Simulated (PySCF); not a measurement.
Gas-phase reaction: 2 HCl + C5H6 (cyclopentadiene) ⇌ t-C2H2Cl2 + C3H6 (cyclic)

Energies from PySCF, thermal terms from the rigid-rotor harmonic-oscillator model, ideal gas at 1 bar. † marks an energy on the PBE0/def2-TZVP geometry and frequencies; other levels use their own. 6-31G* has spherical d functions here. All species are closed-shell singlets. B3LYP is the form with VWN-RPA correlation.

PBE/def2-SVP gives ΔH°(298 K) = 80 kJ.

**Question.** What do B3LYP/6-31G*, B3LYP/def2-TZVP†, HF/6-31G* give?

**Answer.** B3LYP/6-31G*: 68 kJ; B3LYP/def2-TZVP†: 97 kJ; HF/6-31G*: 80 kJ. For scale, ΔH°(298 K) is 80 kJ at this level, 92 kJ at ωB97M-V/def2-TZVP†, and runs from 33 to 113 kJ over the 19 levels computed († marks an energy on the PBE0/def2-TZVP geometry).
